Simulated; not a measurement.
A run for the program: R-CCSD(T)/aug-cc-pV(D+d)Z on CH4 (SMILES C) with ghost functions, monomers drawn apart or pushed together. Files ending in .json are basis or fitting sets from the Basis Set Exchange.

Input:
```yaml
crystal:
  periodic: [false, false, false]
  atoms:
    - {symbol: C, position_ang: [0.19900332, 0.13941699, 0.07197742]}
    - {symbol: H, position_ang: [0.34348482, 0.56293121, -0.92090744]}
    - {symbol: H, position_ang: [0.34083633, 0.91552429, 0.82239711]}
    - {symbol: H, position_ang: [-0.81051269, -0.26232780, 0.14999723]}
    - {symbol: H, position_ang: [0.92211117, -0.65928477, 0.23290106]}
basis:
  gaussian:
    orbitals: aug-cc-pV_D+d_Z.json
    ghost_atoms:
      - {symbol: Si, position_ang: [-0.26111663, -0.86087393, 5.23994364]}
      - {symbol: Cl, position_ang: [0.18035289, 1.14521457, 5.47329792]}
      - {symbol: H, position_ang: [0.87076407, -1.51422939, 4.55627265]}
      - {symbol: H, position_ang: [-1.49200338, -0.98071584, 4.43632224]}
      - {symbol: H, position_ang: [-0.46140965, -1.44679317, 6.57988376]}
magnetization: {spin_polarized: false}
correlation: {method: ccsd_t, electrons: outside_noble_gas}
scf: {lower_state_search: off}
```

Output:

```
Functional definition: HF
[...]
these checks for a lower state are left out or cut short: stability, starts, cluster_reference, orbital_swaps, neighbouring_geometries, increment
integrals: 0.34 GiB planned
1181 factors; integrals over basis functions are off by at most 1.4e-3 eV
mean field: 0.25 GiB planned
mean field evaluation 1: about -1092.4790 eV, gradient 2.4e1 eV
mean field evaluation 2: about -1092.4789 eV, gradient 2.4e1 eV
mean field evaluation 4: about -1093.8767 eV, gradient 1.5e0 eV
mean field evaluation 8: about -1093.8883 eV, gradient 1.9e-4 eV
mean field -1093.88826304 eV, -40.1996522025 hartree, gradient 8.5e-7 eV, S^2 0.000000; 0 other end points of the search recorded, 0 dependent functions left out
1 core orbitals not correlated
reference -1093.88826304 eV, -40.1996522025 hartree; 4, 4 occupied and 145, 145 virtual orbitals, 1181 factors
second order -4.57102266 eV of doubles, -0.00000000 eV of singles
coupled cluster: 1.02 GiB planned
cycle   1  -5.04527867 eV  change   -4.7e-1 eV  update   4.2e-2
cycle   2  -5.19499764 eV  change   -1.5e-1 eV  update   1.3e-2
cycle   3  -5.20591062 eV  change   -1.1e-2 eV  update   3.0e-3
cycle   4  -5.20615986 eV  change   -2.5e-4 eV  update   7.9e-4
cycle   5  -5.20614899 eV  change    1.1e-5 eV  update   1.9e-4
cycle   6  -5.20618427 eV  change   -3.5e-5 eV  update   5.5e-5
cycle   7  -5.20620043 eV  change   -1.6e-5 eV  update   1.2e-5
cycle   8  -5.20620401 eV  change   -3.6e-6 eV  update   3.4e-6
perturbative correction -0.12242910 eV, -0.0044991864 hartree
Total energy: -1099.21689614 eV, -40.3954758573 hartree
Checks for a lower state left out: stability, starts, cluster_reference, orbital_swaps, neighbouring_geometries, increment
```

Self-consistency was reached.

Cost: very roughly 11 core-seconds.
